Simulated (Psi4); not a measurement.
# C4H10S (1-butanethiol) at OMP2/6-31G(d) (density fitting for correlation, spherical functions), part 2 of 2

Psi4 1.11. The steps go on from the part before.

## Step 3: The triplet

The input, calc.in:

```
memory 1.6 GB

molecule {
  0 3
  C     -2.177500     0.034500     0.146000
  C     -0.850100     0.015500    -0.592000
  C      0.344200     0.092700     0.347100
  C      1.667600     0.064700    -0.391700
  S      3.123200     0.226900     0.673800
  H     -2.257200    -0.810900     0.834800
  H     -3.021300    -0.019300    -0.545300
  H     -2.287200     0.949500     0.734500
  H     -0.777800    -0.895400    -1.197500
  H     -0.808900     0.852900    -1.298100
  H      0.307500    -0.744500     1.054000
  H      0.289500     1.004100     0.951200
  H      1.740500     0.912500    -1.078900
  H      1.763200    -0.840700    -0.995600
  H      2.922200    -0.893000     1.387000
  symmetry c1
  no_reorient
  no_com
}

set {
  basis 6-31G*
  reference uhf
  puream true
  e_convergence 1e-09
  d_convergence 1e-08
  scf_type pk
  num_frozen_docc 9
  maxiter 200
}

e_tot = energy("omp2")
print_variables()
```

Launch:

```
$ psi4 -n 1 calc.in calc.out
```

calc.out:

```text
Psi4 1.11 release

   => Loading Basis Set <=

    Name: 6-31G*
    Role: ORBITAL
    Keyword: BASIS

         ---------------------------------------------------------
                                   SCF
                              UHF Reference
                        1 Threads,   1525 MiB Core
         ---------------------------------------------------------

  ==> Geometry <==

    Molecular point group: c1
    Full point group: C1

    Geometry (in Angstrom), charge = 0, multiplicity = 3:

       Center              X                  Y                   Z               Mass
    ------------   -----------------  -----------------  -----------------  -----------------
         C           -2.177500000000     0.034500000000     0.146000000000    12.000000000000
         C           -0.850100000000     0.015500000000    -0.592000000000    12.000000000000
         C            0.344200000000     0.092700000000     0.347100000000    12.000000000000
[... 11 lines of this table left out ...]
         H            2.922200000000    -0.893000000000     1.387000000000     1.007825032230

  Running in c1 symmetry.

  Rotational constants: A =      0.53885  B =      0.03613  C =      0.03496 [cm^-1]
  Rotational constants: A =  16154.37290  B =   1083.06534  C =   1048.15178 [MHz]
  Nuclear repulsion =  223.871496066331815

  Charge       = 0
  Multiplicity = 3
  Electrons    = 50
  Nalpha       = 26
  Nbeta        = 24

  ==> Algorithm <==

  SCF Algorithm Type is PK.
  DIIS enabled.
  MOM disabled.
  Fractional occupation disabled.
  Guess Type is SAD.
  Energy threshold   = 1.00e-09
  Density threshold  = 1.00e-08
  Integral threshold = 1.00e-12

  ==> Primary Basis <==

  Basis Set: 6-31G*
    Blend: 6-31G*
    Number of shells: 52
    Number of basis functions: 94
    Number of Cartesian functions: 99
    Spherical Harmonics?: true
    Max angular momentum: 2

  ==> Integral Setup <==

  Using in-core PK algorithm.
   Calculation information:
      Number of atoms:                  15
      Number of AO shells:              52
      Number of primitives:            127
      Number of atomic orbitals:        99
      Number of basis functions:        94

      Integral cutoff                 1.00e-12
      Number of threads:                 1

  Performing in-core PK
  Using 19940690 doubles for integral storage.
  We computed 815722 shell quartets total.
  Whereas there are 950131 unique shell quartets.

  ==> DiskJK: Disk-Based J/K Matrices <==

    J tasked:                  Yes
    K tasked:                  Yes
    wK tasked:                  No
    Memory [MiB]:             1144
    Schwarz Cutoff:          1E-12

  Minimum eigenvalue in the overlap matrix is 4.5050832552E-03.
  Reciprocal condition number of the overlap matrix is 8.1618174572E-04.
    Using symmetric orthogonalization.

  ==> Pre-Iterations <==

  SCF Guess: Superposition of Atomic Densities via on-the-fly atomic UHF (no occupation information).

   -------------------------
    Irrep   Nso     Nmo
   -------------------------
     A         94      94
   -------------------------
    Total      94      94
   -------------------------

  ==> Iterations <==

                        Total Energy        Delta E     RMS |[F,P]|

   @UHF iter SAD:  -554.10468907886536   -5.54105e+02   0.00000e+00
   @UHF iter   1:  -554.44786909367451   -3.43180e-01   4.62139e-03 DIIS/ADIIS
   @UHF iter   2:  -554.57405577909981   -1.26187e-01   2.09345e-03 DIIS/ADIIS
   @UHF iter   3:  -554.59851197310036   -2.44562e-02   5.79235e-04 DIIS/ADIIS
   @UHF iter   4:  -554.60342763855442   -4.91567e-03   1.96612e-04 DIIS/ADIIS
   @UHF iter   5:  -554.60434974511475   -9.22107e-04   1.20549e-04 DIIS/ADIIS
   @UHF iter   6:  -554.60496723693302   -6.17492e-04   9.31641e-05 DIIS
   @UHF iter   7:  -554.60541112124338   -4.43884e-04   8.21100e-05 DIIS
   @UHF iter   8:  -554.60623473847022   -8.23617e-04   6.59255e-05 DIIS
   @UHF iter   9:  -554.60702920347842   -7.94465e-04   4.25120e-05 DIIS
   @UHF iter  10:  -554.60718934484839   -1.60141e-04   2.94598e-05 DIIS
   @UHF iter  11:  -554.60731030398961   -1.20959e-04   1.13870e-05 DIIS
   @UHF iter  12:  -554.60731939718448   -9.09319e-06   4.74693e-06 DIIS
   @UHF iter  13:  -554.60732062262787   -1.22544e-06   2.39840e-06 DIIS
   @UHF iter  14:  -554.60732083737435   -2.14746e-07   1.23146e-06 DIIS
   @UHF iter  15:  -554.60732089289058   -5.55162e-08   8.24127e-07 DIIS
   @UHF iter  16:  -554.60732092482522   -3.19346e-08   5.95820e-07 DIIS
   @UHF iter  17:  -554.60732094439265   -1.95674e-08   3.76152e-07 DIIS
   @UHF iter  18:  -554.60732095307844   -8.68579e-09   1.43709e-07 DIIS
   @UHF iter  19:  -554.60732095409867   -1.02023e-09   6.23498e-08 DIIS
   @UHF iter  20:  -554.60732095423816   -1.39494e-10   2.35945e-08 DIIS
   @UHF iter  21:  -554.60732095425180   -1.36424e-11   1.25385e-08 DIIS
   @UHF iter  22:  -554.60732095425806   -6.25278e-12   5.30425e-09 DIIS
  Energy and wave function converged.

  ==> Post-Iterations <==

   @Spin Contamination Metric:   1.761954421E-02
   @S^2 Expected:                2.000000000E+00
   @S^2 Observed:                2.017619544E+00
   @S   Expected:                1.000000000E+00
   @S   Observed:                1.000000000E+00

    Orbital Energies [Eh]
    ---------------------

    Alpha Occupied:

       1A    -92.000625     2A    -11.242677     3A    -11.231703
       4A    -11.226017     5A    -11.214961     6A     -9.010892
       7A     -6.706990     8A     -6.693227     9A     -6.684994
[... 5 lines of this table left out ...]
      25A     -0.449502    26A     -0.134045

    Alpha Virtual:

[... 23 lines left out ...]
    Final Occupation by Irrep:
[... 6 lines left out ...]
  @UHF Final Energy:  -554.60732095425806
[... 3 lines left out ...]
    Nuclear Repulsion Energy =            223.8714960663318152
    One-Electron Energy =               -1204.1193394702452224
    Two-Electron Energy =                 425.6405224496553501
    Total Energy =                       -554.6073209542580571
[... 23 lines left out ...]
 Dipole X            :        -79.5530093           78.8902076           -0.6628017
 Dipole Y            :         -8.4654707            8.2958977           -0.1695730
 Dipole Z            :        -14.8442919           14.5193327           -0.3249592
[... 47 lines left out ...]
  DIE_IF_NOT_CONVERGED          => (empty)
[... 9 lines left out ...]
  E_CONVERGENCE                 => 1e-09           !
[... 16 lines left out ...]
  LS_THC_WEIGHTS_TOLERANCE      => (empty)
[... 1 line left out ...]
  MAX_MOGRAD_CONVERGENCE        => (empty)
[... 1 line left out ...]
  MBIS_D_CONVERGENCE            => (empty)
[... 30 lines left out ...]
  PCG_CONVERGENCE               => (empty)
[... 22 lines left out ...]
  RMS_MOGRAD_CONVERGENCE        => (empty)
  R_CONVERGENCE                 => (empty)
[... 15 lines left out ...]
	Warning: cc_lambda option is changed to TRUE
	For this residual convergence, default PCG convergence is:     1.00e-07
	For this energy convergence, default RMS orbital gradient is:     3.16e-07
	For this energy convergence, default MAX orbital gradient is:     2.00e-06
[... 11 lines left out ...]
	MO Hessian type is changed to 'APPROX_DIAG'
	MO spaces...

	 FC   AOCC   BOCC  AVIR   BVIR   FV
	------------------------------------------
	  9    17    15    68     70     0
	Number of basis functions in the DF-HF basis: 622
	Number of basis functions in the DF-CC basis: 440

	Minimum required memory for amplitudes:     30.59 MB

	Computing DF-MP2 energy using SCF MOs (Canonical DF-MP2)...
	=======================================================================
	Nuclear Repulsion Energy (a.u.)    :   223.87149606633182
	DF-HF Energy (a.u.)                :  -554.60732095425806
	REF Energy (a.u.)                  :  -554.60732095425806
	Alpha-Alpha Contribution (a.u.)    :    -0.08119531577013
	Alpha-Beta Contribution (a.u.)     :    -0.47707408828967
	Beta-Beta Contribution (a.u.)      :    -0.06770764095132
	Scaled_SS Correlation Energy (a.u.):    -0.04963431890715
	Scaled_OS Correlation Energy (a.u.):    -0.57248890594760
	DF-SCS-MP2 Total Energy (a.u.)     :  -555.22944417911276
	DF-SOS-MP2 Total Energy (a.u.)     :  -555.22751726903459
	DF-SCS(N)-MP2 Total Energy (a.u.)  :  -554.86939015808787
	DF-MP2 Correlation Energy (a.u.)   :    -0.62597704501111
	DF-MP2 Total Energy (a.u.)         :  -555.23329799926921
	=======================================================================

	Number of alpha independent-pairs:1921
	Number of beta independent-pairs :1815

 ==============================================================================
 ================ Performing DF-OMP2 iterations... ============================
 ==============================================================================
	            Minimizing DF-MP2-L Functional
	            ------------------------------
 Iter       E_total           DE           RMS MO Grad      MAX MO Grad      RMS T2
 ----    ---------------    ----------     -----------      -----------     ----------
	successfully fired up coupled DIIS...
   1     -555.2391035661     -5.81e-03       1.07e-03         1.04e-02        8.06e-06
   2     -555.2402584463     -1.15e-03       5.43e-04         7.89e-03        5.05e-06
   3     -555.2407680827     -5.10e-04       3.45e-04         6.66e-03        3.94e-06
[... 32 lines of this table left out ...]
  36     -555.2416572380     -3.30e-12       1.75e-08         2.84e-07        2.19e-10

 ==============================================================================
 ======================== DF-OMP2 ITERATIONS ARE CONVERGED ====================
 ==============================================================================

	Computing MP2 energy using optimized MOs...
	=======================================================================
	Nuclear Repulsion Energy (a.u.)    :   223.87149606633182
	DF-HF Energy (a.u.)                :  -554.60732095425806
	REF Energy (a.u.)                  :  -554.59888967305210
	Alpha-Alpha Contribution (a.u.)    :    -0.08431575445524
	Alpha-Beta Contribution (a.u.)     :    -0.48795112249723
	Beta-Beta Contribution (a.u.)      :    -0.07050068813116
	Scaled_SS Correlation Energy (a.u.):    -0.05160548086213
	Scaled_OS Correlation Energy (a.u.):    -0.58554134699667
	DF-SCS-MP2 Total Energy (a.u.)     :  -555.23603650091093
	DF-SOS-MP2 Total Energy (a.u.)     :  -555.18443102004881
	DF-SCS(N)-MP2 Total Energy (a.u.)  :  -554.87136661200418
	DF-MP2 Correlation Energy (a.u.)   :    -0.63433628387770
	DF-MP2 Total Energy (a.u.)         :  -555.24165723813576
	=======================================================================

	=======================================================================
	================ DF-OMP2 FINAL RESULTS ================================
	=======================================================================
	Nuclear Repulsion Energy (a.u.)    :   223.87149606633182
	DF-HF Energy (a.u.)                :  -554.60732095425806
	REF Energy (a.u.)                  :  -554.59888967305210
	DF-SCS-OMP2 Total Energy (a.u.)    :  -555.23603650091093
	DF-SOS-OMP2 Total Energy (a.u.)    :  -555.18443102004881
	DF-SCS(N)-OMP2 Total Energy (a.u.) :  -554.87136661200418
	DF-OMP2 Correlation Energy (a.u.)  :    -0.63433628377072
	Edfomp2 - Eref (a.u.)              :    -0.64276756497668
	DF-OMP2 Total Energy (a.u.)        :  -555.24165723802878
	=======================================================================

	total time  =         99 seconds =       1.65 minutes

  Variable Map:
  ----------------------------------------------------------------------------
  "CURRENT CORRELATION ENERGY"            =>      -0.634336283771
  "CURRENT ENERGY"                        =>    -555.241657238029
  "CURRENT REFERENCE ENERGY"              =>    -554.607320954258
  "DD SOLVATION ENERGY"                   =>       0.000000000000
  "HF KINETIC ENERGY"                     =>     555.189986628214
  "HF POTENTIAL ENERGY"                   =>   -1109.797307582472
  "HF TOTAL ENERGY"                       =>    -554.607320954258
  "HF VIRIAL RATIO"                       =>       1.998950511198
  "MP2 CORRELATION ENERGY"                =>      -0.625977045011
  "MP2 DOUBLES ENERGY"                    =>      -0.625977045011
  "MP2 OPPOSITE-SPIN CORRELATION ENERGY"  =>      -0.477074088290
  "MP2 SAME-SPIN CORRELATION ENERGY"      =>      -0.148902956721
  "MP2 SINGLES ENERGY"                    =>       0.000000000000
  "MP2 TOTAL ENERGY"                      =>    -555.233297999269
  "NUCLEAR REPULSION ENERGY"              =>     223.871496066332
  "OMP2 CORRELATION ENERGY"               =>      -0.634336283771
  "OMP2 OPPOSITE-SPIN CORRELATION ENERGY" =>      -0.487951122497
  "OMP2 REFERENCE CORRECTION ENERGY"      =>       0.008431281206
  "OMP2 SAME-SPIN CORRELATION ENERGY"     =>      -0.154816442586
  "OMP2 TOTAL ENERGY"                     =>    -555.241657238029
  "ONE-ELECTRON ENERGY"                   =>   -1204.119339470245
  "PCM POLARIZATION ENERGY"               =>       0.000000000000
  "PE ENERGY"                             =>       0.000000000000
  "SCF ITERATION ENERGY"                  =>    -554.607320954258
  "SCF ITERATIONS"                        =>      22.000000000000
  "SCF TOTAL ENERGY"                      =>    -554.607320954258
  "SCS(N)-MP2 CORRELATION ENERGY"         =>      -0.262069203830
  "SCS(N)-MP2 TOTAL ENERGY"               =>    -554.869390158088
  "SCS(N)-OMP2 CORRELATION ENERGY"        =>      -0.264045657746
  "SCS(N)-OMP2 TOTAL ENERGY"              =>    -554.871366612004
  "SCS-MP2 CORRELATION ENERGY"            =>      -0.622123224855
  "SCS-MP2 TOTAL ENERGY"                  =>    -555.229444179113
  "SCS-OMP2 CORRELATION ENERGY"           =>      -0.628715546653
  "SCS-OMP2 TOTAL ENERGY"                 =>    -555.236036500911
  "SOS-MP2 CORRELATION ENERGY"            =>      -0.620196314777
  "SOS-MP2 TOTAL ENERGY"                  =>    -555.227517269035
  "SOS-OMP2 CORRELATION ENERGY"           =>      -0.577110065791
  "SOS-OMP2 TOTAL ENERGY"                 =>    -555.184431020049
  "TWO-ELECTRON ENERGY"                   =>     425.640522449655

  Array Variable Map:
  ----------------------------------------------------------------------------
  "CURRENT DIPOLE"                        =>      -0.662801718146 ... -0.324959159496 1 by 3
  "SCF DIPOLE"                            =>      -0.662801718146 ... -0.324959159496 1 by 3
  "SCF TOTAL ENERGIES"                    =>    -554.104689078865 ... -554.607320954258 1 by 23

    Psi4 run time: 0:01:43.79
```

It took 1.8 min on 1 thread of Intel Xeon Platinum 8259CL at 2.50GHz (Skylake/Cascade Lake), shared host; peak memory 0.36 GiB.

## Step 4: What came out

This closing draws on all 2 parts.

At OMP2/6-31G* (density fitting for correlation, spherical functions), 9 core orbitals frozen:

| quantity | value |
| --- | --- |
| singlet: total energy | -555.44980 Eh |
| singlet: HOMO energy (Hartree–Fock orbitals) | -9.58 eV |
| singlet: LUMO energy (Hartree–Fock orbitals) | 4.82 eV |
| singlet: HOMO–LUMO gap (Hartree–Fock orbitals) | 14.40 eV |
| singlet: correlation energy (9 core orbitals frozen) | -646.9 mEh |
| triplet: total energy | -555.24166 Eh |
| triplet: HOMO energy (Hartree–Fock orbitals) (highest over α and β) | -3.65 eV |
| triplet: LUMO energy (Hartree–Fock orbitals) (lowest over α and β) | 0.22 eV |
| triplet: correlation energy (9 core orbitals frozen) | -634.3 mEh |
| triplet: ⟨S²⟩ of the reference determinant | 2.018 |
| vertical energy of the triplet above the singlet | 5.664 eV |

**Reading.** At this shape the triplet lies 5.66 eV (131 kcal/mol) above the singlet.
